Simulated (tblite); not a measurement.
# C4H6F2 (SMILES FC/C=C/CF): GFN1-xTB

What is the adiabatic electron affinity of C4H6F2 at GFN1-xTB? The job is set up through an ASE script.

Program for the calculation: tblite 0.8.0.

2 further runs of the same task are left out: 2 set aside as unsound or not needed.

### 1 The molecule

C4H6F2: 12 atoms, total charge 0, spin state singlet. As SMILES, `FC/C=C/CF`. The shape is that of a PBE0-D4/def2-TZVP optimisation. This is a higher conformer, about 13 kJ/mol above the lowest found by a separate search. The run starts from this shape.

Bond lengths: F1–C2 1.388 Å, C2–C3 1.485 Å, C3–C4 1.325 Å, C4–C5 1.485 Å, C5–F6 1.376 Å, C2–H7 1.094 Å, C2–H8 1.096 Å, C3–H9 1.086 Å, C4–H10 1.089 Å, C5–H11 1.097 Å, C5–H12 1.097 Å. Some angles: F1–C2–C3 110.4°, C2–C3–C4 123.1°, C3–C4–C5 125.1°, C4–C5–F6 112.0°, F1–C2–H7 108.0°, F1–C2–H8 106.8°, C3–C2–H7 111.4°, C3–C2–H8 111.2°, C2–C3–H9 116.9°, C4–C3–H9 120.0°.

### 2 A geometry optimisation at GFN1-xTB

calc.py reads:

```python
import json
import numpy as np
from ase import Atoms
from ase.units import Bohr
from tblite.ase import TBLite
from ase.units import Debye
from ase.optimize import FIRE

atoms = Atoms(["F", "C", "C", "C", "C", "F", "H", "H", "H", "H", "H", "H"], positions=Bohr * np.array([
    [-2.344583, -4.744535, -1.101710],
    [-0.072943, -3.600873, -0.458637],
    [-0.523832, -1.000988, 0.493974],
    [0.516651, 1.030468, -0.534037],
    [0.179524, 3.659077, 0.390417],
    [-1.366650, 3.765657, 2.477809],
    [1.133836, -3.589157, -2.136902],
    [0.804645, -4.787243, 0.993429],
    [-1.748942, -0.809748, 2.128776],
    [1.732123, 0.846786, -2.184145],
    [-0.661215, 4.842801, -1.089049],
    [2.007078, 4.491501, 0.904990],
]))
start = atoms.get_positions()

atoms.calc = TBLite(method="GFN1-xTB", verbosity=0)
opt = FIRE(atoms, trajectory="opt.traj", logfile="-")
done = opt.run(fmax=0.05, steps=200)
print("converged:", done, "after", opt.nsteps, "steps")
print(f"Potential energy: {atoms.get_potential_energy():.6f} eV")
print(f"Dipole: {np.linalg.norm(atoms.get_dipole_moment()) / Debye:.4f} D")
for a, q in zip(atoms, atoms.get_charges()):
    print(f"{a.symbol}{a.index + 1} {q:+.4f}")
print("Final positions (angstrom):")
for a in atoms:
    print(f"{a.symbol:<2} {a.x:12.6f} {a.y:12.6f} {a.z:12.6f}")
print(f"largest displacement {np.linalg.norm(atoms.positions - start, axis=1).max():.4f} angstrom")
json.dump(dict(energy=atoms.get_potential_energy(), forces=atoms.get_forces().tolist(), dipole=atoms.get_dipole_moment().tolist(), charges=atoms.get_charges().tolist(),
               symbols=atoms.get_chemical_symbols(), start=start.tolist(), final=atoms.positions.tolist(), success=bool(done)), open("results.json", "w"))
```

Started as:

```bash
$ python calc.py
```

Log:

```text
Step     Time          Energy          fmax
FIRE:    0 hh:mm:ss     -597.208826        0.547664
FIRE:    1 hh:mm:ss     -597.217850        0.290926
FIRE:    2 hh:mm:ss     -597.219987        0.321694
FIRE:    3 hh:mm:ss     -597.221056        0.274893
FIRE:    4 hh:mm:ss     -597.222562        0.191099
FIRE:    5 hh:mm:ss     -597.223714        0.106234
FIRE:    6 hh:mm:ss     -597.224191        0.155052
FIRE:    7 hh:mm:ss     -597.224390        0.211653
FIRE:    8 hh:mm:ss     -597.224489        0.201582
FIRE:    9 hh:mm:ss     -597.224671        0.181967
FIRE:   10 hh:mm:ss     -597.224908        0.153940
FIRE:   11 hh:mm:ss     -597.225166        0.119161
FIRE:   12 hh:mm:ss     -597.225411        0.086890
FIRE:   13 hh:mm:ss     -597.225614        0.072373
FIRE:   14 hh:mm:ss     -597.225767        0.067797
FIRE:   15 hh:mm:ss     -597.225885        0.063901
FIRE:   16 hh:mm:ss     -597.225990        0.073870
FIRE:   17 hh:mm:ss     -597.226119        0.090768
FIRE:   18 hh:mm:ss     -597.226308        0.092469
FIRE:   19 hh:mm:ss     -597.226563        0.076472
FIRE:   20 hh:mm:ss     -597.226843        0.053657
FIRE:   21 hh:mm:ss     -597.227060        0.038076
converged: True after 21 steps
Potential energy: -597.227060 eV
Dipole: 3.5079 D
F1 -0.2843
C2 +0.2079
C3 -0.0396
C4 -0.0511
C5 +0.2121
F6 -0.2825
H7 +0.0283
H8 +0.0358
H9 +0.0604
H10 +0.0349
H11 +0.0407
H12 +0.0374
Final positions (angstrom):
F     -1.227286    -2.502417    -0.577540
C     -0.036763    -1.910347    -0.241981
C     -0.280577    -0.524777     0.268820
C      0.275259     0.542334    -0.287869
C      0.098843     1.944251     0.200116
F     -0.712719     1.984723     1.297532
H      0.590976    -1.909056    -1.141826
H      0.421558    -2.540625     0.530995
H     -0.935007    -0.435415     1.129979
H      0.922861     0.454224    -1.156357
H     -0.362704     2.570943    -0.573791
H      1.063361     2.381062     0.491023
largest displacement 0.0190 angstrom
```

Wall time 0.62 s (1 thread of Arm Neoverse V2, shared host).

Step by step:

```tsv
step	energy from the first frame kept (eV)	largest force (eV/Å)
0	0.0000	0.5477
1	-0.0090	0.2909
2	-0.0112	0.3217
3	-0.0122	0.2749
4	-0.0137	0.1911
5	-0.0149	0.1062
6	-0.0154	0.1551
7	-0.0156	0.2117
8	-0.0157	0.2016
9	-0.0158	0.1820
10	-0.0161	0.1539
11	-0.0163	0.1192
12	-0.0166	0.0869
13	-0.0168	0.0724
14	-0.0169	0.0678
15	-0.0171	0.0639
16	-0.0172	0.0739
17	-0.0173	0.0908
18	-0.0175	0.0925
19	-0.0177	0.0765
20	-0.0180	0.0537
21	-0.0182	0.0381
```

After the run. Bond lengths: F1–C2 1.371 Å, C2–C3 1.497 Å, C3–C4 1.326 Å, C4–C5 1.495 Å, C5–F6 1.366 Å, C2–H7 1.097 Å, C2–H8 1.098 Å, C3–H9 1.085 Å, C4–H10 1.087 Å, C5–H11 1.098 Å, C5–H12 1.098 Å. Some angles: F1–C2–C3 110.0°, C2–C3–C4 122.2°, C3–C4–C5 124.6°, C4–C5–F6 111.1°, F1–C2–H7 107.2°, F1–C2–H8 106.7°, C3–C2–H7 111.8°, C3–C2–H8 111.1°, C2–C3–H9 116.4°, C4–C3–H9 121.3°.

### 3 The doublet anion, same level

Changes to calc.py since step 2:

```diff
@@ -1 +1,2 @@
+"""GFN1-xTB geometry optimisation with ASE"""
 import json
@@ -5,2 +6,3 @@
 from tblite.ase import TBLite
+from ase.units import kJ, mol as mol_
 from ase.units import Debye
@@ -24,3 +26,3 @@
 
-atoms.calc = TBLite(method="GFN1-xTB", verbosity=0)
+atoms.calc = TBLite(method="GFN1-xTB", charge=-1, multiplicity=2, verbosity=0)
 opt = FIRE(atoms, trajectory="opt.traj", logfile="-")
@@ -28,3 +30,3 @@
 print("converged:", done, "after", opt.nsteps, "steps")
-print(f"Potential energy: {atoms.get_potential_energy():.6f} eV")
+print(f"E: {atoms.get_potential_energy() / (kJ / mol_):.6f} kJ/mol")
 print(f"Dipole: {np.linalg.norm(atoms.get_dipole_moment()) / Debye:.4f} D")
```

Started as:

```bash
$ python calc.py
```

Log:

```text
Step     Time          Energy          fmax
FIRE:    0 hh:mm:ss     -600.773038        7.058937
FIRE:    1 hh:mm:ss     -601.126746        2.346050
FIRE:    2 hh:mm:ss     -601.166344        1.744956
FIRE:    3 hh:mm:ss     -601.218858        1.342926
FIRE:    4 hh:mm:ss     -601.257197        1.281401
FIRE:    5 hh:mm:ss     -601.285848        1.598258
FIRE:    6 hh:mm:ss     -601.329379        1.723607
FIRE:    7 hh:mm:ss     -601.390373        1.213808
FIRE:    8 hh:mm:ss     -601.448131        1.137695
FIRE:    9 hh:mm:ss     -601.496506        1.246761
FIRE:   10 hh:mm:ss     -601.550705        1.572331
FIRE:   11 hh:mm:ss     -601.623076        1.129283
FIRE:   12 hh:mm:ss     -601.684156        0.636775
FIRE:   13 hh:mm:ss     -601.713858        1.161464
FIRE:   14 hh:mm:ss     -601.745430        0.587652
FIRE:   15 hh:mm:ss     -601.745216        0.947992
FIRE:   16 hh:mm:ss     -601.751277        0.747108
FIRE:   17 hh:mm:ss     -601.759953        0.511721
FIRE:   18 hh:mm:ss     -601.767337        0.456325
FIRE:   19 hh:mm:ss     -601.772922        0.563363
FIRE:   20 hh:mm:ss     -601.779615        0.696049
FIRE:   21 hh:mm:ss     -601.789134        0.580901
FIRE:   22 hh:mm:ss     -601.799537        0.307395
FIRE:   23 hh:mm:ss     -601.808149        0.263702
FIRE:   24 hh:mm:ss     -601.814090        0.497329
FIRE:   25 hh:mm:ss     -601.821049        0.486540
FIRE:   26 hh:mm:ss     -601.828321        0.184796
FIRE:   27 hh:mm:ss     -601.830945        0.427556
FIRE:   28 hh:mm:ss     -601.831763        0.361803
FIRE:   29 hh:mm:ss     -601.833047        0.244440
FIRE:   30 hh:mm:ss     -601.834325        0.194602
FIRE:   31 hh:mm:ss     -601.835333        0.174115
FIRE:   32 hh:mm:ss     -601.836209        0.250450
FIRE:   33 hh:mm:ss     -601.837293        0.302157
FIRE:   34 hh:mm:ss     -601.838775        0.287318
FIRE:   35 hh:mm:ss     -601.840742        0.202899
FIRE:   36 hh:mm:ss     -601.842829        0.147898
FIRE:   37 hh:mm:ss     -601.844720        0.169955
FIRE:   38 hh:mm:ss     -601.846844        0.231228
FIRE:   39 hh:mm:ss     -601.849772        0.160936
FIRE:   40 hh:mm:ss     -601.853006        0.128447
FIRE:   41 hh:mm:ss     -601.856291        0.196702
FIRE:   42 hh:mm:ss     -601.860720        0.135255
FIRE:   43 hh:mm:ss     -601.865610        0.156363
FIRE:   44 hh:mm:ss     -601.871289        0.140766
FIRE:   45 hh:mm:ss     -601.877561        0.158601
FIRE:   46 hh:mm:ss     -601.884456        0.110071
FIRE:   47 hh:mm:ss     -601.890966        0.242007
FIRE:   48 hh:mm:ss     -601.897688        0.269055
FIRE:   49 hh:mm:ss     -601.904299        0.299403
FIRE:   50 hh:mm:ss     -601.908869        0.500156
FIRE:   51 hh:mm:ss     -601.911404        0.092847
FIRE:   52 hh:mm:ss     -601.910217        0.401558
FIRE:   53 hh:mm:ss     -601.910856        0.315199
FIRE:   54 hh:mm:ss     -601.911633        0.163546
FIRE:   55 hh:mm:ss     -601.911972        0.071252
FIRE:   56 hh:mm:ss     -601.911980        0.071227
FIRE:   57 hh:mm:ss     -601.911996        0.071180
FIRE:   58 hh:mm:ss     -601.912020        0.071109
FIRE:   59 hh:mm:ss     -601.912051        0.071016
FIRE:   60 hh:mm:ss     -601.912088        0.070861
FIRE:   61 hh:mm:ss     -601.912132        0.070735
FIRE:   62 hh:mm:ss     -601.912183        0.070590
FIRE:   63 hh:mm:ss     -601.912245        0.070370
FIRE:   64 hh:mm:ss     -601.912324        0.070161
FIRE:   65 hh:mm:ss     -601.912421        0.069877
FIRE:   66 hh:mm:ss     -601.912541        0.069580
FIRE:   67 hh:mm:ss     -601.912687        0.069196
FIRE:   68 hh:mm:ss     -601.912864        0.068767
FIRE:   69 hh:mm:ss     -601.913076        0.068206
FIRE:   70 hh:mm:ss     -601.913329        0.067511
FIRE:   71 hh:mm:ss     -601.913631        0.066609
FIRE:   72 hh:mm:ss     -601.913988        0.065451
FIRE:   73 hh:mm:ss     -601.914407        0.064023
FIRE:   74 hh:mm:ss     -601.914897        0.062341
FIRE:   75 hh:mm:ss     -601.915468        0.060376
FIRE:   76 hh:mm:ss     -601.916126        0.057977
FIRE:   77 hh:mm:ss     -601.916879        0.054913
FIRE:   78 hh:mm:ss     -601.917725        0.051209
FIRE:   79 hh:mm:ss     -601.918660        0.047108
converged: True after 79 steps
E: -58076.322293 kJ/mol
Dipole: 8.7443 D
F1 -0.6082
C2 +0.0079
C3 -0.0449
C4 -0.2002
C5 +0.2208
F6 -0.3181
H7 -0.0095
H8 -0.0095
H9 -0.0035
H10 -0.0040
H11 -0.0120
H12 -0.0188
Final positions (angstrom):
F     -1.437574    -2.645853    -0.962433
C      0.126448    -1.857021    -0.105281
C     -0.090691    -0.557860     0.344072
C      0.255813     0.593148    -0.349248
C      0.069943     1.980577     0.175870
F     -0.728649     2.021469     1.303618
H      0.730251    -2.024719    -0.989282
H      0.097611    -2.670103     0.606954
H     -0.612587    -0.430446     1.290976
H      0.795035     0.545374    -1.290803
H     -0.412073     2.645563    -0.561942
H      1.024274     2.454772     0.476598
largest displacement 0.4483 angstrom
```

Run time: 0.95 s. Hardware: 1 thread of Arm Neoverse V2, shared host.

The path in brief:

```tsv
step	energy from the first frame kept (eV)	largest force (eV/Å)
0	0.0000	7.0589
4	-0.4842	1.2814
8	-0.6751	1.1377
12	-0.9111	0.6368
16	-0.9782	0.7471
20	-1.0066	0.6961
24	-1.0411	0.4973
28	-1.0587	0.3618
32	-1.0632	0.2505
36	-1.0698	0.1479
40	-1.0800	0.1285
44	-1.0983	0.1408
48	-1.1246	0.2691
52	-1.1372	0.4016
56	-1.1389	0.0712
60	-1.1390	0.0709
64	-1.1393	0.0702
68	-1.1398	0.0688
72	-1.1409	0.0655
76	-1.1431	0.0580
79	-1.1456	0.0471
```

After the run. Bond lengths: C2–C3 1.392 Å, C3–C4 1.388 Å, C4–C5 1.495 Å, C5–F6 1.382 Å, C2–H7 1.084 Å, C2–H8 1.081 Å, C3–H9 1.089 Å, C4–H10 1.086 Å, C5–H11 1.104 Å, C5–H12 1.107 Å. Some angles: C2–C3–C4 125.0°, C3–C4–C5 124.3°, C4–C5–F6 112.7°, C2–C3–H9 117.7°, C4–C3–H9 117.2°, C3–C2–H7 119.7°, C3–C2–H8 119.0°, C3–C4–H10 121.4°, C5–C4–H10 114.0°, C4–C5–H11 112.2°. A long bond or contact: F1–C2 1.950 Å.

### 4 What came out

At GFN1-xTB:

```
                                                              quantity         value
                               singlet C4H6F2: total energy at the end  -21.94769 Eh
                                         singlet C4H6F2: dipole moment        3.51 D
                                doublet anion: total energy at the end  -22.12010 Eh
adiabatic electron affinity (to the doublet anion, no zero-point term)      4.692 eV
```

**Reading.** xTB total energies overstate such differences by several eV unless an empirical shift is taken off; none is applied here. The adiabatic electron affinity (to the doublet anion, no zero-point term) is 4.69 eV (108 kcal/mol). The second species lost a bond as it relaxed, so this leads to another structure. The optimisation (singlet C4H6F2) took 21 steps and changed the energy by -0.018 eV. Mulliken charges (singlet C4H6F2) run from -0.28 on F1 to +0.21 on C5. The optimisation (doublet anion) took 79 steps and changed the energy by -1.146 eV.
